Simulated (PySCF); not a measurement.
A species of formula C4H9NO has this rotational fingerprint, computed with PBE0-D3(BJ)/def2-SVP geometry optimisation, gas phase (PySCF 2.14.0):

- Rotational constants: A = 7396, B = 2100, C = 1873 MHz
- Dipole components: |μa| = 0.91 D, |μb| = 3.49 D, |μc| = 0.10 D
- Inertial defect: -39.08 u·Å²
- κ: -0.92

Task: Which structure is it? (One computed conformer of each.)
A. `[CH3:1][CH2:2][N:3]([CH3:4])[CH:5]=[O:6]` with C1–C2–N3–C4 80°, C2–N3–C5–O6 0° (methyl ethyl formamide)
B. `[CH3:1][CH:2]([CH3:3])[C:4]([NH2:5])=[O:6]` with C1–C2–C4–N5 85°
C. `[CH3:1][CH2:2][NH:3][C:4]([CH3:5])=[O:6]` with C1–C2–N3–C4 99°, C2–N3–C4–C5 -175° (N-ethylacetamide)
D. `[CH2:1]1[CH2:2][O:3][CH2:4][CH2:5][NH:6]1` with N6–C1–C2–O3 -54°, C1–C2–O3–C4 57°, C2–O3–C4–C5 -58°, O3–C4–C5–N6 54°

Result: C. It is CCNC(C)=O, a near-prolate asymmetric top, point group C1. The candidates at the same level (rigid rotor, commonest isotopes):

```
     SMILES  A (MHz)  B (MHz)  C (MHz)  μa (D)  μb (D)  μc (D)  Δ (u·Å²)  point group                        rotor
  CCNC(C)=O     7396     2100     1873    0.91    3.49    0.10    -39.08           C1  near-prolate asymmetric top
   C1COCCN1     4932     4648     2706    0.37    0.00    1.20    -24.43           Cs               asymmetric top
  CCN(C)C=O     4380     3190     2079    2.63    2.68    0.02    -30.71           C1               asymmetric top
CC(C)C(N)=O     4896     2947     2316    0.12    3.08    1.92    -56.46           C1               asymmetric top
```

`CCN(C)C=O` has B 52 % too high; `C1COCCN1` has B 121 % too high; `CC(C)C(N)=O` has B 40 % too high. No structure here is proved a minimum.

Run times: 4 timed runs behind this (PBE0-D3(BJ)/def2-SVP geometry optimisation; inputs of 15 atoms) needed 42 to 95 s of wall time each, on one thread of various Arm Neoverse and Intel Xeon processors (where recorded). Some hosts were shared with other jobs.
